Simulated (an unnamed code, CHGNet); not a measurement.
For InSe (R3m, No. 160), the machine-learned potential CHGNet 0.3.0 (trained on PBE and PBE+U data) gives:

- lattice parameter a: 4.125 Å
- lattice parameter c: 25.862 Å

Task: What does r²SCAN in the unnamed code (PAW) give for the same quantities?

Result: 
- lattice constant a: 4.044 Å (falls by 2.0 %)
- lattice parameter c: 26.079 Å (rises by 0.8 %)

Changes are worked out from the printed values.

Unless a cell is named, each level is at its own relaxed cell (CHGNet 0.3.0 31.76, r²SCAN 30.77 Å³/atom).

Caveats: for a layered or molecular solid the relaxed cell lies over 5 % above the published volume, where the minimum can be shallow (r²SCAN); the cell comes from a level without a dispersion term, which matters for the spacing of layers, chains or molecules (r²SCAN). The unnamed code's density-functional and Hartree–Fock values are scalar-relativistic unless marked +SOC, with PAW data made under PBE.

The unnamed code is a first-principles code.
